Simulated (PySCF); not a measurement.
These 2 structures share the formula C4H10S. Theory: PBE0-D3(BJ)/def2-SVP geometry optimisation, gas phase (PySCF 2.14.0). Energies are electronic, without zero-point or thermal terms, for one conformer each. No frequencies were run at this level. Point groups hold within 0.08 Å.

Question: Order them by energy at this level, lowest first, and give relative energies in kJ/mol.
A. `[CH3:1][CH2:2][S:3][CH2:4][CH3:5]` with C1–C2–S3–C4 65°, C2–S3–C4–C5 65° (diethyl sulfide)
B. `[CH3:1][CH2:2][CH2:3][CH2:4][SH:5]` with C1–C2–C3–C4 180°, C2–C3–C4–S5 -177°, C3–C4–S5–H -64°

Answer: B (0.0), A (6.1).

As drawn, the lower has an S–H bond, which the higher lacks. Neighbours about 10 kJ/mol apart or less (CCCCS and CCSCC) can change places with a better method, another conformer or zero-point energy.

```tsv
SMILES	E (Eh)	E rel (kJ/mol)	dipole (D)	point group	A, B, C (MHz)
CCCCS	-556.07608	0.0	1.71	–	16280, 1312, 1260
CCSCC	-556.07376	6.1	1.63	C2	5360, 2629, 2140
```

Question: How do the relative energies change in single points at PBE0/pcSseg-1 (no added dispersion term) on the same geometries?

Answer: 
```json
{"SMILES": "CCCCS", "PBE0-D3(BJ)/def2-SVP (kJ/mol)": "0.0", "PBE0/pcSseg-1 (kJ/mol)": "0.0", "shift": "0.0"}
{"SMILES": "CCSCC", "PBE0-D3(BJ)/def2-SVP (kJ/mol)": "6.1", "PBE0/pcSseg-1 (kJ/mol)": "5.6", "shift": "-0.5"}
```

Each column counts from its own lowest isomer. The order is unchanged; the largest shift is 0.5 kJ/mol.

Question: As an exercise, what shares would exp(−E/RT) give at 1000 K from these electronic energies alone (no entropy, no degeneracies)?

Answer: RT = 8.314 kJ/mol: CCCCS 67.6 %, CCSCC 32.4 %.

Wall times with 15 atoms in the input: PBE0/pcSseg-1 NMR shielding (2 runs), 14 s each; PBE0-D3(BJ)/def2-SVP geometry optimisation (2 runs), 16 s each. They ran on one thread (processor not recorded). Each time covers all that its run computed.
